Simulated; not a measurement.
Born–Oppenheimer molecular dynamics of C₂H₇B (10 atoms, charge 0, multiplicity 1). It starts from a relaxed structure.

All numbers below come from an electronic-structure code, RKS r2SCAN/cc-pVDZ.

```json
{
  "ensemble": "NVT, Langevin thermostat",
  "time step": "0.5 fs",
  "steps asked": "150",
  "set temperature": "3000 K",
  "friction": "0.02 /fs",
  "seed": "284410"
}
```

Frames 5 fs apart, positions in Å, forces in eV/Å.

Velocities at 0 fs (Å/ps):

```
B -14.58 -2.27 11.19
C 8.76 -2.91 3.44
H -56.94 6.06 -65.05
H 45.21 24.30 -26.50
H -34.64 -5.96 33.29
H 62.05 -5.57 -73.98
C -6.75 7.30 -2.39
H 76.67 34.80 58.91
H 117.66 -74.69 -15.80
H -77.63 -6.92 -43.37
```

```xyz
10
Properties=species:S:1:pos:R:3:forces:R:3 time_fs=0 energy_less_start_eV=0.000 T=2700
B -0.057 -0.106 0.038 0.00 0.00 0.00
C -0.014 0.033 1.594 0.00 0.00 0.00
H -0.990 -0.018 2.102 0.00 0.00 0.00
H 0.705 -0.642 2.088 0.00 0.00 0.00
H 0.386 1.054 1.779 0.00 0.00 0.00
H 0.983 -0.335 -0.549 0.00 0.00 0.00
C -1.368 0.031 -0.800 0.00 0.00 0.00
H -1.670 -1.014 -1.029 0.00 0.00 0.00
H -2.219 0.493 -0.276 0.00 0.00 0.00
H -1.229 0.504 -1.786 0.00 0.00 0.00
10
Properties=species:S:1:pos:R:3:forces:R:3 time_fs=5 energy_less_start_eV=1.889 T=1864
B -0.123 -0.111 0.075 4.87 1.32 -3.15
C 0.030 -0.005 1.623 -1.49 0.93 -1.41
H -1.090 -0.005 1.799 0.92 -1.19 1.51
H 0.863 -0.636 1.959 -0.86 -0.49 0.78
H 0.247 1.030 1.956 0.31 0.02 -0.53
H 1.097 -0.339 -0.756 -2.29 0.10 1.77
C -1.345 0.087 -0.804 -2.45 -0.34 2.68
H -1.279 -1.078 -0.830 -0.85 0.61 -0.07
H -2.190 0.391 0.030 1.09 -0.84 -2.38
H -1.595 0.418 -1.841 0.73 -0.11 0.80
10
Properties=species:S:1:pos:R:3:forces:R:3 time_fs=10 energy_less_start_eV=2.982 T=1357
B -0.091 -0.128 0.066 -3.17 3.39 3.07
C 0.052 0.021 1.651 -2.12 -0.73 -2.10
H -1.061 -0.102 1.868 1.21 -0.95 0.94
H 0.842 -0.686 1.893 -0.32 -0.53 1.19
H 0.217 0.990 2.096 0.65 0.86 -0.30
H 0.590 -0.252 -0.693 5.85 -1.32 -4.11
C -1.340 0.162 -0.739 -4.29 -0.82 2.96
H -0.985 -1.096 -0.650 -1.55 1.32 -0.24
H -2.350 0.329 0.114 2.44 -0.60 -2.61
H -1.771 0.374 -1.781 1.31 -0.61 1.21
10
Properties=species:S:1:pos:R:3:forces:R:3 time_fs=15 energy_less_start_eV=1.976 T=1833
B -0.060 -0.105 0.029 0.51 2.34 -1.31
C 0.055 0.057 1.650 -1.33 -2.74 -0.03
H -0.878 -0.303 2.277 0.95 1.04 -1.52
H 0.693 -0.797 1.920 0.96 0.45 0.61
H 0.362 1.023 2.078 0.30 -0.12 -0.32
H 0.822 -0.421 -1.022 -1.16 0.47 2.67
C -1.411 0.238 -0.648 3.55 0.16 -0.33
H -1.165 -0.828 -0.554 -0.41 -2.69 -0.25
H -2.328 0.223 -0.241 -3.68 0.80 2.57
H -1.555 0.275 -1.686 0.31 0.28 -2.10
10
Properties=species:S:1:pos:R:3:forces:R:3 time_fs=20 energy_less_start_eV=2.396 T=1877
B -0.015 -0.032 -0.002 -1.56 -0.27 1.87
C 0.086 0.028 1.653 2.01 -1.93 0.02
H -0.659 -0.249 2.405 -1.72 0.94 -0.68
H 0.675 -0.859 2.071 0.85 0.84 -0.94
H 0.603 0.931 2.041 -0.04 -0.16 -0.21
H 0.897 -0.595 -0.798 -1.42 1.32 1.29
C -1.467 0.320 -0.583 0.39 -3.87 -3.52
H -1.476 -0.928 -0.511 0.28 1.63 -0.07
H -2.638 0.383 -0.290 3.01 0.83 -0.37
H -1.190 0.260 -1.800 -1.78 0.67 2.59
10
Properties=species:S:1:pos:R:3:forces:R:3 time_fs=25 energy_less_start_eV=1.615 T=2608
B -0.027 0.034 0.042 -4.34 0.50 4.47
C 0.150 -0.031 1.682 0.13 1.32 1.09
H -0.648 0.116 2.502 0.34 0.13 -1.58
H 0.713 -0.881 2.113 0.13 -0.26 -0.64
H 0.883 0.813 1.935 -0.51 -0.48 -0.34
H 0.815 -0.614 -0.335 1.71 -0.62 -2.11
C -1.498 0.326 -0.623 5.38 -4.10 -2.33
H -1.646 -0.887 -0.468 0.23 2.08 -0.58
H -2.436 0.711 -0.391 -1.47 1.48 0.94
H -1.139 0.409 -1.723 -1.61 -0.06 1.08
10
Properties=species:S:1:pos:R:3:forces:R:3 time_fs=30 energy_less_start_eV=1.997 T=2735
B -0.147 0.113 0.116 2.39 -4.02 1.39
C 0.231 -0.017 1.752 -2.76 3.44 -2.66
H -0.622 0.545 2.359 2.10 -1.64 -0.28
H 0.720 -0.968 1.924 -0.50 -0.58 0.67
H 1.105 0.644 1.560 0.13 0.48 0.79
H 0.925 -0.733 -0.300 -1.92 1.93 -0.39
C -1.462 0.304 -0.728 0.49 6.05 1.46
H -1.781 -0.663 -0.630 -1.68 -3.23 0.38
H -2.242 1.150 -0.218 1.82 -2.52 -1.42
H -1.318 0.514 -1.797 -0.06 0.09 0.05
10
Properties=species:S:1:pos:R:3:forces:R:3 time_fs=35 energy_less_start_eV=2.758 T=2061
B -0.214 0.121 0.235 0.53 -2.22 -1.64
C 0.277 0.077 1.794 2.71 0.20 -5.72
H -0.406 0.694 2.293 -0.71 0.37 2.52
H 0.640 -1.029 1.771 -1.00 1.85 1.22
H 1.304 0.672 1.369 -2.33 -1.11 1.75
H 0.615 -0.492 -0.322 1.22 -0.55 -0.85
C -1.455 0.363 -0.821 0.17 -3.34 -0.09
H -2.105 -0.699 -0.708 1.53 2.64 0.05
H -1.882 1.082 -0.205 -2.70 2.15 0.30
H -1.438 0.529 -1.988 0.58 0.02 2.46
10
Properties=species:S:1:pos:R:3:forces:R:3 time_fs=40 energy_less_start_eV=2.504 T=2622
B -0.276 0.142 0.357 0.07 -0.96 -5.51
C 0.344 0.170 1.747 -6.53 0.89 2.81
H -0.196 0.755 2.632 0.67 -1.39 -1.44
H 0.325 -0.903 1.913 0.82 -0.56 0.61
H 1.202 0.662 1.613 4.51 1.36 -0.36
H 0.620 -0.308 -0.369 0.31 -0.04 0.29
C -1.466 0.422 -0.878 0.70 1.15 7.87
H -2.305 -0.177 -0.749 -1.94 -2.32 0.53
H -1.940 1.232 -0.274 -0.03 1.07 -1.52
H -1.342 0.444 -1.884 1.42 0.79 -3.26
10
Properties=species:S:1:pos:R:3:forces:R:3 time_fs=45 energy_less_start_eV=4.315 T=1557
B -0.297 0.149 0.384 1.07 0.13 -6.85
C 0.310 0.266 1.710 3.60 -0.95 5.14
H 0.094 0.506 2.762 -1.59 1.41 -0.19
H 0.183 -0.901 2.100 1.26 1.63 -1.65
H 1.547 0.738 1.761 -3.32 -2.17 -0.65
H 0.890 -0.198 -0.387 -2.46 0.40 1.07
C -1.477 0.502 -0.837 -2.10 0.98 -0.72
H -2.660 0.162 -0.848 2.83 -0.68 0.02
H -1.998 1.512 -0.571 1.69 -0.35 -0.34
H -1.095 0.575 -2.099 -0.99 -0.40 4.18
10
Properties=species:S:1:pos:R:3:forces:R:3 time_fs=50 energy_less_start_eV=2.778 T=2861
B -0.304 0.138 0.290 -0.27 2.61 -0.03
C 0.297 0.329 1.748 -2.52 -0.31 0.78
H 0.128 0.516 2.802 -1.73 1.37 0.55
H 0.367 -0.718 1.946 0.26 -2.41 -0.22
H 1.318 0.497 1.707 2.70 0.75 -0.76
H 0.809 -0.079 -0.094 -0.25 -0.80 -1.86
C -1.533 0.571 -0.787 1.73 2.59 1.76
H -2.508 0.209 -0.982 -1.33 -0.94 0.41
H -1.644 1.724 -1.054 -0.12 -1.16 2.22
H -1.042 0.587 -1.697 1.52 -1.70 -2.84
10
Properties=species:S:1:pos:R:3:forces:R:3 time_fs=55 energy_less_start_eV=3.795 T=1787
B -0.321 0.218 0.191 0.10 1.99 3.55
C 0.243 0.350 1.785 1.39 -1.79 -1.77
H -0.159 0.771 2.836 0.86 -1.31 -2.27
H 0.476 -0.871 1.606 -1.05 1.95 1.43
H 1.430 0.475 1.531 -2.52 0.62 1.20
H 0.737 -0.083 -0.177 0.87 -0.84 -1.66
C -1.543 0.671 -0.721 2.93 -3.49 -4.00
H -2.417 -0.095 -1.008 1.20 2.59 0.91
H -1.256 1.671 -1.189 -1.67 -0.39 0.91
H -0.786 0.210 -1.689 -2.11 0.66 1.69
```

Of the whole run (75 fs, mean temperature of the second half 2340 K): The mean temperature of the second half is 22 % below the set value. A run of 0.075 ps of so small a system gives no equilibrium averages. The orbitals stay closed-shell, which can raise the energy where a bond breaks towards radicals; this wasn't checked here.

The run took 2.8 min on 1 thread of AMD EPYC 9R45 96-Core Processor (Zen 5) (shared host), peak memory 0.14 GiB.
